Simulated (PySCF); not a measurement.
C₃H₄N₂, SMILES c1cn[nH]c1, point group Cs.

Level: B3LYP/pcSseg-1 in PySCF (density fitting, grid level 2); geometry and Hessian at that level, cubic constants and property derivatives from steps of ±0.6 along each species' dimensionless normal coordinates, second-order vibrational perturbation theory. The parent has the commonest isotopes.

Equilibrium geometry (Å):

| atom | x | y | z |
| --- | --- | --- | --- |
| C1 | 0.5231 | 0.8468 | 0.2234 |
| C2 | 1.1734 | -0.3596 | -0.1213 |
| N3 | 0.3072 | -1.3318 | -0.3896 |
| N4 | -0.8982 | -0.7552 | -0.2188 |
| C5 | -0.8214 | 0.5495 | 0.1486 |
| H6 | 0.9696 | 1.7950 | 0.4879 |
| H7 | 2.2357 | -0.5598 | -0.1849 |
| H8 | -1.7297 | -1.3079 | -0.3692 |
| H9 | -1.7055 | 1.1470 | 0.3232 |

Problem. Give the equilibrium and ground-state rotational constants (MHz) of parent; ²H at 7; ²H at 8.

Solution. 
```json
{"species": "parent", "Ae": "9654.2", "Be": "9431.3", "Ce": "4770.7", "A0": "9575.9", "B0": "9353.5", "C0": "4729.7", "Δ0 (u Å²)": "0.044", "harmonic ZPE (cm⁻¹)": "15586"}
{"species": "²H at 7", "Ae": "9464", "Be": "8792.4", "Ce": "4557.9", "A0": "9388.1", "B0": "8722", "C0": "4519.6", "Δ0 (u Å²)": "0.044", "harmonic ZPE (cm⁻¹)": "14874"}
{"species": "²H at 8", "Ae": "9468.9", "Be": "8887.6", "Ce": "4584.5", "A0": "9389.9", "B0": "8821.2", "C0": "4546.7", "Δ0 (u Å²)": "0.039", "harmonic ZPE (cm⁻¹)": "14827"}
```

Δ0 = Ic − Ia − Ib from the ground-state constants.

Problem. How is the parent's vibrational correction B0 − Be made up?

Solution. 
```tsv
axis	harmonic	Coriolis	cubic	total (MHz)
a	12.5	-7.47	-83.4	-78.3
b	12.6	-5.43	-85	-77.8
c	1.89	-0.777	-42.1	-41
```

Problem. And its quartic centrifugal distortion constants from the harmonic force field?

Solution. Asymmetric top, A reduction, IIIr representation: ΔJ = 3.12 kHz, ΔJK = -4.59 kHz, ΔK = 1.81 kHz, δJ = -0.0586 kHz, δK = 6.3 kHz.

Problem. Which nuclear quadrupole couplings χaa, χbb, χcc (MHz) does the parent show, at equilibrium and averaged?

Solution. 14N at 3: -4.3, 3.3, 0.9 and -4.3, 3.3, 0.9; 14N at 4: 1.7, 1.9, -3.6 and 1.7, 1.9, -3.6.

Timing: the PySCF run behind this (9 atoms in its input) took 21 min on one thread of Intel Xeon Platinum 8488C, with a peak memory of 0.57 GiB. The host was shared, so the time is rough.
